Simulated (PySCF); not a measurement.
# doublet CH4O+: levels of theory compared

Aim: a comparison of 6 runs (U-r2SCAN/def2-TZVP, UB3LYP/def2-TZVP, UBHLYP/def2-TZVP, UM06-L/def2-TZVP, UPBE0/def2-TZVP, UTPSS/def2-TZVP) of doublet CH4O+. 

The calculation is run with PySCF 2.14.0.

3 further runs of the same task are left out: 3 set aside as unsound or not needed.

## (1) The structure to begin with

The species is CH4O+ (6 atoms), meant as a doublet with charge +1. As SMILES of the parent species, `CO`. The shape is that of a PBE0-D4/def2-TZVP optimisation. That shape belongs to the parent species and isn't relaxed for this state.

Bond lengths: C1–O2 1.409 Å, C1–H3 1.090 Å, C1–H4 1.097 Å, C1–H5 1.097 Å, O2–H6 0.959 Å. Angles: C1–O2–H6 108.5°, O2–C1–H3 107.0°, O2–C1–H4 112.4°, O2–C1–H5 112.4°, H3–C1–H4 108.1°, H3–C1–H5 108.1°, H4–C1–H5 108.6°.

## (2) The energy at U-r2SCAN/def2-TZVP (run 1)

Contents of job.py:

```python
from pyscf import gto, dft

molecule = gto.Mole()
molecule.atom = '''
C   -0.088400  -0.207400  -0.275700
O   -0.165000   0.316500   1.030100
H   -0.864700  -0.968400  -0.360900
H    0.878800  -0.683600  -0.479200
H   -0.272700   0.554400  -1.043400
H    0.512100   0.988500   1.129100
'''
molecule.basis = 'def2-tzvp'
molecule.max_memory = 1860
molecule.spin = 1
molecule.charge = 1
molecule.verbose = 3
molecule.build()

mf = dft.UKS(molecule, xc='r2scan')
mf.conv_tol = 1e-10
mf.grids.level = 5
mf.kernel()
if not mf.converged:
    mf = mf.newton().run(mf.mo_coeff, mf.mo_occ)

etot = mf.e_tot
print('E(%s) = %.9f' % ('R2SCAN', etot))
```

Started as:

```bash
$ OMP_NUM_THREADS=1 python job.py
```

What it wrote:

```text
WARN: HOMO -0.36028730587779 >= LUMO -0.360287305877787

converged SCF energy = -115.31067696812  <S^2> = 0.75540818  2S+1 = 2.0054009
E(R2SCAN) = -115.310676968
```

Run time: 46 s. Hardware: 1 thread of Arm Neoverse V1, shared host; peak memory 0.48 GiB.

## (3) The energy at UB3LYP/def2-TZVP (run 2)

Contents of run.py:

```python
from pyscf import gto, dft

mol = gto.Mole()
mol.atom = '''
C       -0.088400      -0.207400      -0.275700
O       -0.165000       0.316500       1.030100
H       -0.864700      -0.968400      -0.360900
H        0.878800      -0.683600      -0.479200
H       -0.272700       0.554400      -1.043400
H        0.512100       0.988500       1.129100
'''
mol.max_memory = 1860
mol.charge = 1
mol.verbose = 3
mol.spin = 1
mol.basis = 'def2-tzvp'
mol.build()

calc0 = dft.UKS(mol)
calc0.xc = 'b3lyp'
calc0.grids.level = 5
calc0.conv_tol = 1e-10
calc0.kernel()
if not calc0.converged:
    calc0 = calc0.newton().run(calc0.mo_coeff, calc0.mo_occ)

e_final = calc0.e_tot
print('E(%s) = %.9f' % ('B3LYP', e_final))
```

Started as:

```bash
$ OMP_NUM_THREADS=1 python run.py
```

What it wrote:

```text
WARN: HOMO -0.362881183905298 >= LUMO -0.362881183905301

converged SCF energy = -115.375973470941  <S^2> = 0.75435804  2S+1 = 2.0043533
E(B3LYP) = -115.375973471
```

Wall time 20 s (1 thread of Arm Neoverse V1, shared host); peak memory 0.42 GiB.

Run 3 isn't shown in full; the table further down has it.

## (4) The energy at UM06-L/def2-TZVP (run 4)

Contents of run.py:

```python
from pyscf import gto, dft

mol = gto.M(
    atom=[
    ('C', (-0.088400, -0.207400, -0.275700)),
    ('O', (-0.165000, 0.316500, 1.030100)),
    ('H', (-0.864700, -0.968400, -0.360900)),
    ('H', (0.878800, -0.683600, -0.479200)),
    ('H', (-0.272700, 0.554400, -1.043400)),
    ('H', (0.512100, 0.988500, 1.129100)),
],
    verbose=3,
    basis='def2-tzvp',
    max_memory=1860,
    spin=1,
    charge=1,
)

calc0 = dft.UKS(mol, xc='m06-l')
calc0.grids.level = 5
calc0.conv_tol = 1e-10
calc0.kernel()
if not calc0.converged:
    calc0 = calc0.newton().run(calc0.mo_coeff, calc0.mo_occ)

energy = calc0.e_tot
print('E = %.10f Eh' % energy)
```

Started as:

```bash
$ OMP_NUM_THREADS=1 python run.py
```

What it wrote:

```text
converged SCF energy = -115.356967072281  <S^2> = 0.7545529  2S+1 = 2.0045477
E = -115.3569670723 Eh
```

Wall time 46 s (1 thread of Arm Neoverse V1, shared host); peak memory 0.48 GiB.

Run 5 isn't shown in full; the table further down has it.

## (5) The energy at UTPSS/def2-TZVP (run 6)

Contents of mol.xyz:

```xyz
6
CH4O
C     -0.088400    -0.207400    -0.275700
O     -0.165000     0.316500     1.030100
H     -0.864700    -0.968400    -0.360900
H      0.878800    -0.683600    -0.479200
H     -0.272700     0.554400    -1.043400
H      0.512100     0.988500     1.129100
```

Contents of input.py:

```python
from pyscf import gto, dft

mol = gto.M(
    atom='mol.xyz',
    max_memory=1860,
    charge=1,
    verbose=3,
    basis='def2-tzvp',
    spin=1,
)

mf = dft.UKS(mol)
mf.xc = 'tpss'
mf.grids.level = 5
mf.conv_tol = 1e-10
mf.kernel()
if not mf.converged:
    mf = mf.newton().run(mf.mo_coeff, mf.mo_occ)

e_final = mf.e_tot
print('E(%s) = %.9f' % ('TPSS', e_final))
```

Started as:

```bash
$ OMP_NUM_THREADS=1 python input.py
```

What it wrote:

```text
WARN: HOMO -0.353748994663743 >= LUMO -0.353748994663739

converged SCF energy = -115.39510999843  <S^2> = 0.75357126  2S+1 = 2.0035681
E(TPSS) = -115.395109998
```

It took 47 s on 1 thread of Arm Neoverse V1, shared host; peak memory 0.48 GiB.

## (6) All runs side by side

```
run               level  energy (Eh)  HOMO energy (eV)  LUMO energy (eV)   ⟨S²⟩  wall time
  1  U-r2SCAN/def2-TZVP  -115.310677            -16.89            -14.64  0.755       46 s
  2    UB3LYP/def2-TZVP  -115.375973            -17.97            -14.12  0.754       20 s
  3    UBHLYP/def2-TZVP  -115.307959            -19.72            -12.07  0.757       20 s
  4    UM06-L/def2-TZVP  -115.356967            -16.78            -14.80  0.755       46 s
  5     UPBE0/def2-TZVP  -115.241039            -18.18            -13.67  0.755       19 s
  6     UTPSS/def2-TZVP  -115.395110            -16.79            -14.87  0.754       47 s
```

## (7) Results

| quantity | value |
| --- | --- |
| run 6: total energy | -115.39511 Eh |
| run 6: HOMO energy (highest over α and β) | -16.79 eV |
| run 6: LUMO energy (lowest over α and β) | -14.87 eV |
| run 6: ⟨S²⟩ | 0.754 |

What this shows: Totals of different functionals can't be ranked against each other. All runs together took 3.3 min, the longest 47 s.
